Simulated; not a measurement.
**BH (singlet): trial inputs and their diagnosis**

1 input is run for BH (singlet) as typed; the log has to tell whether the result can be used and what must change.

Method: the settings change from run to run; program: unnamed code, Gaussian basis.

8 further runs of the same task are left out: 8 set aside as unsound or not needed.

## (1) The geometry

The geometry is a PBE0/def2-TZVP stationary point (not a proven minimum).

2 atoms, charge 0, spin multiplicity 1.

Atoms are counted from 1 here; the program's logs count them from 0.

Bond lengths: B1–H2 1.241 Å.

Coordinates:

```xyz
2
BH
B     0.00000    0.00000    0.00000
H     0.00000    0.00000    1.24104
```

## (2) Try 1

The input, in.yaml:

```yaml
crystal:
  periodic: [false, false, false]
  atoms:
    - {symbol: B, position_ang: [0.000000, 0.000000, 0.000000]}
    - {symbol: H, position_ang: [0.000000, 0.000000, 1.241044]}
basis:
  gaussian: {orbitals: cc-pVQZ}
hamiltonian: {xc: pbe}
correlation: {method: fic_mrcisd_q, electrons: valence, active_space: {window: {electrons: 2, orbitals: 2}}}
scf: {lower_state_search: off}
```

Launch:

```
dft run in.yaml --threads 1 --pin off --events-out ev --progress --plain --max-ram 2393MiB
```

What it wrote:

```text
Error: invalid value for `correlation.active_space`: it starts from restricted Hartree–Fock orbitals; set hamiltonian.xc: hf without magnetization.spin_polarized
```

Wall time 0.03 s (1 thread of Arm Neoverse V1, shared host).

What is wrong: The run was refused. An active space is asked on a functional's orbitals. To mend it, start from Hartree-Fock.

## (3) Summary

| try | level | ended | cause | time |
| --- | --- | --- | --- | --- |
| 1 | MRCISD+Q(2,2)/cc-pVQZ | refused | an active space is asked on a functional's orbitals | 0.03 s |

1 refused.
